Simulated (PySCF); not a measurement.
**One shape, several levels: SF2 (sulfur difluoride)**

Wanted: a comparison of 6 runs (HF/3-21G, B3LYP/def2-TZVP, M06-2X/def2-TZVP, SVWN5/def2-TZVP, TPSS/def2-TZVP, SCS-MP2/def2-TZVP) of SF2 (sulfur difluoride). 

Program for the calculation: PySCF 2.14.0.

2 further runs of the same task are left out: 2 set aside as unsound or not needed. Runs told in other sessions of the task aren't counted.

### 1 The system as given

The species is SF2 (3 atoms), meant as a singlet with charge 0. SMILES: `FSF`. The coordinates come from a GFN2-xTB relaxation.

Bond lengths: F1–S2 1.632 Å, S2–F3 1.632 Å. Angles: F1–S2–F3 97.2°.

### 2 The energy at HF/3-21G (run 1)

calc.py

```python
from pyscf import gto

molecule = gto.M(
    atom=[
    ('F', (0.454740, 1.131520, 0.375070)),
    ('S', (-0.626960, 0.131720, -0.328340)),
    ('F', (0.172220, -1.263230, -0.046730)),
],
    verbose=4,
    charge=0,
    basis='3-21g',
    max_memory=1860,
)

hf = molecule.RHF()
hf.conv_tol = 1e-10
hf.kernel()
if not hf.converged:
    hf = hf.newton().run(hf.mo_coeff, hf.mo_occ)

e_final = hf.e_tot
print('E(%s) = %.9f' % ('HF', e_final))
```

The run is started by

```console
$ OMP_NUM_THREADS=1 python calc.py
```

Log:

```text
PySCF version 2.14.0

[INPUT] num. atoms = 3
[INPUT] num. electrons = 34
[INPUT] charge = 0
[INPUT] spin (= nelec alpha-beta = 2S) = 0
[INPUT] symmetry False subgroup None
[INPUT] Mole.unit = angstrom
[INPUT] Symbol           X                Y                Z      unit          X                Y                Z       unit  Magmom
[INPUT]  1 F      0.454740000000   1.131520000000   0.375070000000 AA    0.859334057885   2.138262904468   0.708779577541 Bohr   0.0
[INPUT]  2 S     -0.626960000000   0.131720000000  -0.328340000000 AA   -1.184782691057   0.248914725128  -0.620472675740 Bohr   0.0
[INPUT]  3 F      0.172220000000  -1.263230000000  -0.046730000000 AA    0.325448633173  -2.387158732334  -0.088306901801 Bohr   0.0

nuclear repulsion = 110.880898180369
number of shells = 17
number of NR pGTOs = 57
number of NR cGTOs = 31
basis = 3-21g
ecp = {}

******** <class 'pyscf.scf.hf.RHF'> ********
method = RHF
initial guess = minao
damping factor = 0
level_shift factor = 0
DIIS = <class 'pyscf.scf.diis.CDIIS'>
diis_start_cycle = 1
diis_space = 8
diis_damp = 0
SCF conv_tol = 1e-10
SCF conv_tol_grad = None
SCF max_cycles = 50
direct_scf = True
direct_scf_tol = 1e-13
Set gradient conv threshold to 1e-05
Initial guess from minao.
init E= -593.055888889974
  HOMO = -0.236643228187227  LUMO = -0.030468390306829  gap/eV = 5.61030
cycle= 1 E= -593.216515707735  delta_E= -0.161  |g|= 0.538  |ddm|= 1.92
  HOMO = -0.441710202062214  LUMO = 0.0632074253133528  gap/eV = 13.73951
cycle= 2 E= -593.268043275623  delta_E= -0.0515  |g|= 0.317  |ddm|= 0.683
  HOMO = -0.419231857687048  LUMO = 0.0916169595615184  gap/eV = 13.90090
cycle= 3 E= -593.282693159386  delta_E= -0.0146  |g|= 0.0362  |ddm|= 0.189
  HOMO = -0.408217551889987  LUMO = 0.106092436062265  gap/eV = 13.99509
cycle= 4 E= -593.283349905658  delta_E= -0.000657  |g|= 0.0122  |ddm|= 0.054
  HOMO = -0.41005878623475  LUMO = 0.104778535950433  gap/eV = 14.00944
cycle= 5 E= -593.28345679059  delta_E= -0.000107  |g|= 0.00408  |ddm|= 0.0236
  HOMO = -0.409359920755326  LUMO = 0.105299759581765  gap/eV = 14.00460
cycle= 6 E= -593.283468641989  delta_E= -1.19e-05  |g|= 0.000586  |ddm|= 0.01
  HOMO = -0.409284549914289  LUMO = 0.105327994195623  gap/eV = 14.00332
cycle= 7 E= -593.283468859837  delta_E= -2.18e-07  |g|= 6.14e-05  |ddm|= 0.00146
  HOMO = -0.409286045739334  LUMO = 0.105316551801057  gap/eV = 14.00305
cycle= 8 E= -593.283468862636  delta_E= -2.8e-09  |g|= 2e-05  |ddm|= 0.000136
  HOMO = -0.409285276016255  LUMO = 0.105316283866319  gap/eV = 14.00302
cycle= 9 E= -593.283468862956  delta_E= -3.2e-10  |g|= 9.09e-06  |ddm|= 4.03e-05
  HOMO = -0.409285333101011  LUMO = 0.10531591078523  gap/eV = 14.00301
cycle= 10 E= -593.283468862992  delta_E= -3.59e-11  |g|= 2.82e-06  |ddm|= 1.19e-05
  HOMO = -0.409285222966535  LUMO = 0.105316106569926  gap/eV = 14.00302
Extra cycle  E= -593.283468862996  delta_E= -3.87e-12  |g|= 1.49e-06  |ddm|= 3.68e-06
converged SCF energy = -593.283468862996
E(HF) = -593.283468863
```

Run time: 0.75 s. Hardware: 1 thread of Arm Neoverse V2, shared host; peak memory 0.11 GiB.

### 3 The energy at B3LYP/def2-TZVP (run 2)

calc.py

```python
# sulfur difluoride
from pyscf import gto, dft

system = gto.M(
    atom='''
F      0.859334     2.138263     0.708780
S     -1.184783     0.248915    -0.620473
F      0.325449    -2.387159    -0.088307
''',
    verbose=3,
    charge=0,
    basis='def2-tzvp',
    unit='bohr',
    spin=0,
    max_memory=1860,
)

calc0 = dft.RKS(system, xc='b3lyp')
calc0.grids.level = 5
calc0.conv_tol = 1e-10
calc0.kernel()
if not calc0.converged:
    calc0 = calc0.newton().run(calc0.mo_coeff, calc0.mo_occ)

e_final = calc0.e_tot
print('E = %.10f Eh' % e_final)
```

The run is started by

```console
$ OMP_NUM_THREADS=1 python calc.py
```

Log:

```text
converged SCF energy = -597.946327217984
E = -597.9463272180 Eh
```

It took 9.6 s on 1 thread of Arm Neoverse V2, shared host; peak memory 0.49 GiB.

Run 3 isn't shown in full; the table further down has it.

### 4 A single-point energy at SVWN5/def2-TZVP (run 4)

job.py

```python
from pyscf import gto, dft

system = gto.Mole()
system.atom = '''
F      0.454740     1.131520     0.375070
S     -0.626960     0.131720    -0.328340
F      0.172220    -1.263230    -0.046730
'''
system.verbose = 3
system.max_memory = 1860
system.basis = 'def2-tzvp'
system.charge = 0
system.build()

mf = dft.RKS(system)
mf.xc = 'svwn'
mf.grids.level = 5
mf.conv_tol = 1e-10
mf.kernel()
if not mf.converged:
    mf = mf.newton().run(mf.mo_coeff, mf.mo_occ)

e_tot = mf.e_tot
print('E(%s) = %.9f' % ('SVWN5', e_tot))
```

The run is started by

```console
$ OMP_NUM_THREADS=1 python job.py
```

Log:

```text
converged SCF energy = -595.317403370631
E(SVWN5) = -595.317403371
```

Wall time 6 s (1 thread of Arm Neoverse V2, shared host); peak memory 0.32 GiB.

Run 5 isn't shown in full; the table further down has it.

### 5 A single-point energy at SCS-MP2/def2-TZVP (run 6)

run.py

```python
from pyscf import gto, mp

mol = gto.M(
    atom=[
    ('F', (0.454740, 1.131520, 0.375070)),
    ('S', (-0.626960, 0.131720, -0.328340)),
    ('F', (0.172220, -1.263230, -0.046730)),
],
    max_memory=1860,
    basis='def2-tzvp',
    verbose=3,
    charge=0,
    spin=0,
)

myscf = mol.RHF()
myscf.conv_tol = 1e-10
myscf.kernel()
if not myscf.converged:
    myscf = myscf.newton().run(myscf.mo_coeff, myscf.mo_occ)

pt = mp.MP2(myscf, frozen=7).run()
e_tot = myscf.e_tot + 1.2 * pt.e_corr_os + pt.e_corr_ss / 3
print(f'total energy: {e_tot:.8f} hartree')
```

The run is started by

```console
$ OMP_NUM_THREADS=1 python run.py
```

Log:

```text
converged SCF energy = -596.443866024637
E(RMP2) = -597.115375187744  E_corr = -0.671509163107034
E(SCS-RMP2) = -597.100248904808  E_corr = -0.656382880170981
total energy: -597.10024890 hartree
```

It took 2.1 s on 1 thread of Arm Neoverse V2, shared host; peak memory 0.24 GiB.

### 6 All runs side by side

| run | level | integration grid | frozen core orbitals | energy (Eh) | dipole moment (D) of the reference | HOMO energy (eV) | LUMO energy (eV) | wall time |
| --- | --- | --- | --- | --- | --- | --- | --- | --- |
| 1 | HF/3-21G | – | – | -593.283469 | 2.12 | -11.14 | 2.87 | 0.75 s |
| 2 | B3LYP/def2-TZVP | 5 | – | -597.946327 | 1.41 | -7.22 | -2.43 | 9.6 s |
| 3 | M06-2X/def2-TZVP | 5 | – | -597.839127 | 1.52 | -8.89 | -1.08 | 20 s |
| 4 | SVWN5/def2-TZVP | 5 | – | -595.317403 | 1.24 | -6.06 | -3.51 | 6 s |
| 5 | TPSS/def2-TZVP | 5 | – | -597.968652 | 1.19 | -6.08 | -3.10 | 19 s |
| 6 | SCS-MP2/def2-TZVP | – | 7 | -597.100249 | 1.76 | -11.10 | 2.01 | 2.1 s |

### 7 Outcome

| quantity | value |
| --- | --- |
| run 6: total energy | -597.10025 Eh |
| run 6: dipole moment (Hartree–Fock density) | 1.76 D |
| run 6: HOMO energy (Hartree–Fock orbitals) | -11.10 eV |
| run 6: LUMO energy (Hartree–Fock orbitals) | 2.01 eV |
| run 6: HOMO–LUMO gap (Hartree–Fock orbitals) | 13.11 eV |
| run 6: correlation energy (7 core orbitals frozen) | -656.4 mEh |

Over runs 1, 2, 3, 4, 5 the dipole moment (its size) runs from 1.19 D (TPSS/def2-TZVP) to 2.12 D (HF/3-21G). The two ends differ in method and basis. Over runs 1, 2, 3, 4, 5 the HOMO–LUMO gap runs from 2.55 eV (SVWN5/def2-TZVP) to 14.00 eV (HF/3-21G). Totals of different functionals can't be ranked against each other. All runs together took 57 s, the longest 20 s.
